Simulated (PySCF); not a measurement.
Compound: C3H6ClFO.
Cartesian coordinates in Å at the PBE0-D3(BJ)/def2-SVP level; atoms count from 1:
```
atom  x, y, z in Å
C1    -1.8530    0.3741    0.2263
O2    -0.7243    0.0524   -0.5273
C3     0.4217   -0.1205    0.2370
C4     1.5757   -0.3541   -0.7072
F5     1.8149    0.7524   -1.4391
Cl6    3.0305   -0.7694    0.2367
H7    -1.7267    1.3298    0.7716
H8    -2.7001    0.4740   -0.4656
H9    -2.0943   -0.4131    0.9678
H10    0.6559    0.7728    0.8512
H11    0.3403   -0.9877    0.9222
H12    1.3748   -1.1935   -1.3902
```

Theory: core-valence-separated Tamm–Dancoff BHandHLYP/aug-pcX-1 (pcseg-1 on H, def2-SVPD on Cl) in PySCF, non-relativistic, gas phase, PBE0-D3(BJ)/def2-SVP geometry. No empirical shift is added; at this level the pattern usually sits a few eV under experiment.

The lowest roots of each edge with f over 0.003 (five at most, numbered afresh; weaker and dark ones are left out), with transition dipoles (au) in the frame of the coordinates:

```json
{"root": "1", "edge": "C", "E (eV)": "286.67", "f": "0.0304", "μx": "-0.0529", "μy": "0.0143", "μz": "0.0365"}
{"root": "2", "edge": "C", "E (eV)": "286.87", "f": "0.0706", "μx": "-0.0820", "μy": "0.0275", "μz": "-0.0506"}
{"root": "3", "edge": "C", "E (eV)": "287.02", "f": "0.0388", "μx": "0.0329", "μy": "-0.0117", "μz": "0.0655"}
{"root": "4", "edge": "C", "E (eV)": "287.28", "f": "0.0073", "μx": "-0.0299", "μy": "0.0088", "μz": "0.0082"}
{"root": "5", "edge": "C", "E (eV)": "287.60", "f": "0.0356", "μx": "0.0372", "μy": "0.0030", "μz": "0.0605"}
{"root": "6", "edge": "O", "E (eV)": "533.77", "f": "0.0094", "μx": "0.0021", "μy": "0.0025", "μz": "0.0266"}
{"root": "7", "edge": "O", "E (eV)": "534.28", "f": "0.0109", "μx": "0.0150", "μy": "-0.0074", "μz": "-0.0235"}
{"root": "8", "edge": "O", "E (eV)": "534.68", "f": "0.0236", "μx": "-0.0387", "μy": "0.0045", "μz": "-0.0169"}
{"root": "9", "edge": "O", "E (eV)": "535.17", "f": "0.0073", "μx": "-0.0231", "μy": "0.0047", "μz": "0.0005"}
{"root": "10", "edge": "O", "E (eV)": "535.38", "f": "0.0053", "μx": "0.0135", "μy": "-0.0063", "μz": "-0.0135"}
{"root": "11", "edge": "F", "E (eV)": "686.05", "f": "0.0354", "μx": "0.0036", "μy": "0.0389", "μz": "-0.0242"}
{"root": "12", "edge": "F", "E (eV)": "686.88", "f": "0.0043", "μx": "-0.0153", "μy": "-0.0009", "μz": "-0.0042"}
{"root": "13", "edge": "F", "E (eV)": "687.55", "f": "0.0079", "μx": "-0.0129", "μy": "-0.0163", "μz": "0.0061"}
```

Molecules are fixed in this frame and the field points along z. What effective strengths 3 f cos²θ do the roots have (θ between field and μ)?

root 1 (C1): 0.028, root 2 (C4): 0.054, root 3 (C3): 0.091, root 4 (C1): 0.001, root 5 (C1): 0.077, root 6 (O2): 0.028, root 7 (O2): 0.022, root 8 (O2): 0.011, root 9 (O2): 0.000, root 10 (O2): 0.007, root 11 (F5): 0.029, root 12 (F5): 0.001, root 13 (F5): 0.002. Root 3 is the strongest. Averaged over all orientations cos²θ is 1/3, which gives f back.

One conformer stands for the species.

Time and hardware: the PySCF run behind this (12 atoms in its input) took 41 s on one thread (processor not recorded).
